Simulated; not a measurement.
We consider chalcopyrite AgAlSe2, described by revPBE (plane waves, PAW).

Input:

Input:
```yaml
crystal:
  lattice:
    - [-3.0493232233, 3.0493232233, 5.5910551706]
    - [3.0493232233, -3.0493232233, 5.5910551706]
    - [3.0493232233, 3.0493232233, -5.5910551706]
  atoms:
    - { symbol: Al, position: [0.5, 0.5, 0.0] }
    - { symbol: Al, position: [0.25, 0.75, 0.5] }
    - { symbol: Ag, position: [0.0, 0.0, 0.0] }
    - { symbol: Ag, position: [0.75, 0.25, 0.5] }
    - { symbol: Se, position: [0.875, 0.8368127021, 0.4618127021] }
    - { symbol: Se, position: [0.1631872979, 0.625, 0.0381872979] }
    - { symbol: Se, position: [0.375, 0.4131872979, 0.5381872979] }
    - { symbol: Se, position: [0.5868127021, 0.125, 0.9618127021] }
basis:
  ecutwfc: 520
  ecutrho_ratio: 4
  xc_grid: 2
kpoints:
  mp_grid: { grid: [8, 8, 8] }
  band_path:
    path:
      - [0.0, 0.0, 0.0]
      - [0.0, 0.0, 0.071429]
      - [0.0, 0.0, 0.142857]
      - [0.0, 0.0, 0.214286]
      - [0.0, 0.0, 0.285714]
      - [0.0, 0.0, 0.357143]
      - [0.0, 0.0, 0.428571]
      - [0.0, 0.0, 0.5]
      - [0.125, 0.125, 0.375]
      - [0.25, 0.25, 0.25]
      - [0.1875, 0.3125, 0.1875]
      - [0.125, 0.375, 0.125]
      - [0.0625, 0.4375, 0.0625]
      - [0.0, 0.5, 0.0]
      - [0.0, 0.4, 0.0]
      - [0.0, 0.3, 0.0]
      - [0.0, 0.2, 0.0]
      - [0.0, 0.1, 0.0]
      - [0.1, 0.1, -0.1]
      - [0.2, 0.2, -0.2]
      - [0.3, 0.3, -0.3]
      - [0.4, 0.4, -0.4]
      - [0.5, 0.5, -0.5]
      - [0.441454, 0.558546, -0.441454]
      - [0.382909, 0.617091, -0.382909]
      - [0.324363, 0.675637, -0.324363]
      - [-0.324363, 0.324363, 0.324363]
      - [-0.270303, 0.270303, 0.270303]
      - [-0.216242, 0.216242, 0.216242]
      - [-0.162182, 0.162182, 0.162182]
      - [-0.108121, 0.108121, 0.108121]
      - [-0.054061, 0.054061, 0.054061]
      - [-0.148727, 0.148727, 0.5]
      - [0.5, 0.5, -0.148727]
      - [0.5, 0.5, -0.236545]
      - [0.5, 0.5, -0.324363]
      - [0.5, 0.5, -0.412182]
    npoints: 1
hamiltonian:
  xc: revpbe
  dispersion: none
  pseudopotentials: { kind: paw }
scf:
  occupations: { method: fermi_dirac, width: 0.01 }
  convergence: { dr2_threshold: 0.0000000008 }
output:
  forces: true
  stress: true
  eigenvalues: true
  write_bands: true
```

From the output:

```
Crystal: 8 atoms, lattice volume = 207.951 Å³
Basis set: ecut = 520 eV, 5617 PW (Γ), exchange–correlation on 108×108×108 points (8 copies of the dense FFT grid, shifted against one another)
Bands: 65, of which v1, the nominal top of the filled ones, is band 54 counted from 1 (53 counted from 0)
Symmetry: 8 space group operations
Space group: I-42d (ITA 122), of the structure as read, at distance tolerance 5.9e-5 Å
k-points: 59 of 512 (time reversal used)
Functional: x = revpbe(κ = 1.245, μ = 0.2195149727645171), c = pbe(β = 0.06672455060314922)
SCF iter   1: F=—  HF=-38170.334181 eV  |F-HF|=—  |Δ(HF+E_count)|=         —  Δρ=2.00e-3  dr2=8.92e-3
SCF iter   2: F=—  HF=-38170.338810 eV  |F-HF|=—  |Δ(HF+E_count)|=   4.63e-3  Δρ=9.05e-4  dr2=1.21e-3
  ...
SCF iter   8: F=—  HF=-38170.339338 eV  |F-HF|=—  |Δ(HF+E_count)|=   8.32e-9  Δρ=1.53e-6  dr2=4.42e-9
SCF iter   9: F=-38170.339338 eV  HF=-38170.339338 eV  |F-HF|=7.71e-10  |Δ(HF+E_count)|=   1.46e-8  Δρ=3.05e-7  dr2=2.07e-10
SCF 1 converged in 9 iterations: F = -38170.339338 eV  dr2 = 2.07e-10
SCF converged after 9 iterations
Free energy (F): -38170.339338 eV
Internal energy: -38170.339338 eV  (E = F + TS)
E sigma→0 (E₀):  -38170.339338 eV
Fermi energy:    7.023051 eV
--- Forces (eV/Å), atoms counted from 1 ---
  atom   1  Al     0.00000000    -0.00000000     0.00000000
  atom   2  Al     0.00000000     0.00000000     0.00000000
  atom   3  Ag     0.00000000     0.00000000    -0.00000000
  atom   4  Ag     0.00000000    -0.00000000    -0.00000000
  atom   5  Se     0.00094647     0.00000000    -0.00000000
  atom   6  Se    -0.00000000    -0.00094647     0.00000000
  atom   7  Se    -0.00094647    -0.00000000     0.00000000
  atom   8  Se     0.00000000     0.00094647     0.00000000
--- Stress (GPa, compression-positive) ---
        0.000921      -0.000000       0.000000
       -0.000000       0.000921       0.000000
        0.000000      -0.000000       0.008833
  P = ⅓ Tr σ = 0.0036 GPa (0.036 kbar)
```

The PAW data were made under PBE.

Note: the volume lies 9 % above that of the published cell.

The program is an electronic-structure code.
